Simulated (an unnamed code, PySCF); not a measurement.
System: C2H2O, net charge 0, singlet state. SMILES: OC#C
Structure (B3LYP-D3(BJ)/def2-TZVP (unnamed code) minimum search):
```xyz
5

C      1.3080    -0.1153    -0.1364
C      0.1216    -0.0059    -0.0156
O     -1.1689     0.1846     0.0722
H      2.3584    -0.2191    -0.2392
H     -1.5848    -0.5301     0.5735
```
Charge 0, spin multiplicity 1.

PBE beside other levels, property by property. Cores are frozen in the correlated levels unless marked. Open shells are spin-unrestricted. Spin-orbit coupling is left out. Non-relativistic. Basis-set limits of correlation are two-point, X^-3; Hartree-Fock from the larger set. The bracket is a focal-point correction in the basis named. Rows marked 298 K are enthalpies with B3LYP-D3(BJ) harmonic zero-point and thermal terms from PySCF. Enthalpies of formation rest on the atoms' values in the G2/97 table (older ones for B and Si), with no core term in the frozen-core levels. Vertical energies are electronic, to the SCF solution reached for that spin. Anions need diffuse functions, of which def2-TZVPD holds fewer than the aug- sets. The coupled-cluster column (unnamed code) is a level with limits of its own: (a) RI-MP2/CBS(aug-cc-pVTZ,aug-cc-pVQZ)+[CCSD(T)-MP2]/aug-cc-pVTZ; (b) CCSD(T)/CBS(cc-pVTZ,cc-pVQZ).

```tsv
property	SVWN5/def2-TZVPD (unnamed code)	M06-2X/def2-TZVPD (PySCF)	wB97M-V/def2-TZVPD (unnamed code)	coupled cluster	measured
deprotonation enthalpy (C-H bond), 298 K, to [C-]#CO + H+ (kcal/mol)	377.2	381.5	379.5	381.4 (a)	-
enthalpy of formation at 298 K by atomisation (kcal/mol)	-68.9	20.0	22.3	24.1 (b)	22.2
vertical ionisation energy to the doublet (eV)	10.22	10.20	10.02	10.30 (a)	-
deprotonation enthalpy (H-O bond), 298 K, to C#C[O-] + H+ (kcal/mol)	320.3	332.1	329.6	332.3 (a)	-
```

Measured values: Active Thermochemical Tables 1.112 (ions: stationary electron), as tabulated in the package chemicals; they hold spin-orbit effects, which all levels lack, and core correlation, which the frozen-core levels lack.

Q: What does PBE/def2-TZVPD (unnamed code) give for each property, and on which side of the measured value, or else of coupled cluster, does it fall?

A: 
- deprotonation enthalpy (C-H bond), 298 K, to [C-]#CO + H+: PBE lies 0.2 kcal/mol above coupled cluster; PBE gives 381.6 kcal/mol.
- enthalpy of formation at 298 K by atomisation: PBE lies 19.6 kcal/mol below the measured value; PBE gives 2.6 kcal/mol.
- vertical ionisation energy to the doublet: PBE lies 0.37 eV below coupled cluster; PBE gives 9.93 eV.
- deprotonation enthalpy (H-O bond), 298 K, to C#C[O-] + H+: PBE lies 6.4 kcal/mol below coupled cluster; PBE gives 325.9 kcal/mol.
